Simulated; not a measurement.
The input, for the program:

```yaml
crystal:
  periodic: [false, false, false]
  atoms:
    - {symbol: Br, position_ang: [-0.919720, 0.015876, 0.000000]}
    - {symbol: H, position_ang: [0.929280, 0.015876, 0.000000]}
    - {symbol: Si, position_ang: [2.369280, 0.015876, 0.000000]}
    - {symbol: H, position_ang: [2.981460, -0.858408, 1.090012]}
    - {symbol: H, position_ang: [2.981460, -0.858408, -1.090012]}
basis:
  gaussian: {orbitals: cc-pVTZ}
magnetization: {spin_polarized: true, initial_magnetization: 0}
hamiltonian: {xc: {name: revPBE}}
```

```sh
$ dft run in.yaml --threads 1 --pin off --events-out ev --progress --plain --max-ram 2816MiB --backend cpu
```

(1) Roughly how long does this take on 1 thread of AMD EPYC 7R13, shared host, and how much host memory?

```
829 factors; their error is unknown
mean field evaluation 1: about -77962.0815 eV, gradient 1.4e1 eV
mean field evaluation 2: about -77948.9010 eV, gradient 3.8e1 eV
mean field evaluation 4: about -77963.6044 eV, gradient 7.5e0 eV
mean field evaluation 8: about -77964.1062 eV, gradient 1.1e-1 eV
mean field evaluation 16: about -77964.0807 eV, gradient 1.2e-4 eV
mean field evaluation 32: about -77964.1055 eV, gradient 1.7e-5 eV
mean field evaluation 64: about -77963.9754 eV, gradient 2.4e0 eV
mean field evaluation 96: about -77959.2122 eV, gradient 1.6e1 eV
mean field evaluation 128: about -77963.9045 eV, gradient 3.9e0 eV
mean field -77964.10550090 eV, -2865.1280311892 hartree, gradient 6.8e-6 eV, S^2 0.297577; 11 other end points of the search recorded, 0 dependent functions left out
reference -77964.10554273 eV, -2865.1280327267 hartree; 26, 26 occupied and 93, 93 virtual orbitals, 829 factors
Total energy: -77964.10554273 eV, -2865.1280327267 hartree
```

Answers

(1) 16 s wall and 0.35 GiB.
